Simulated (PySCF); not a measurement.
Isomers of C3H6O. Isolated molecules, 0 K electronic values unless said otherwise. One relaxed conformer stands for each flexible species; it need not be the lowest. Strings in code marks are SMILES.

All values below come from PBE-D3(BJ)/def2-TZVP // B3LYP-D3(BJ)/def2-TZVP (PySCF). All candidates: neutral, multiplicity 1. 

```yaml
HOMO: -5.60 eV
HOMO–LUMO gap: 4.07 eV
```

**Question.** Say which member has these values.
A. `C1COC1`
B. `C/C=C\O` (C–C–O–H torsion 180°)
C. `C=CCO` (C–C–C–O torsion -128°, C–C–O–H torsion -169°)
D. `CC(C)=O`

**Answer.** D, `CC(C)=O`. The others give `C=CCO` (C–C–C–O torsion -128°, C–C–O–H torsion -169°): -6.13 eV, 5.13 eV; `C/C=C\O` (C–C–O–H torsion 180°): -5.13 eV, 5.13 eV; `C1COC1`: -5.55 eV, 6.11 eV
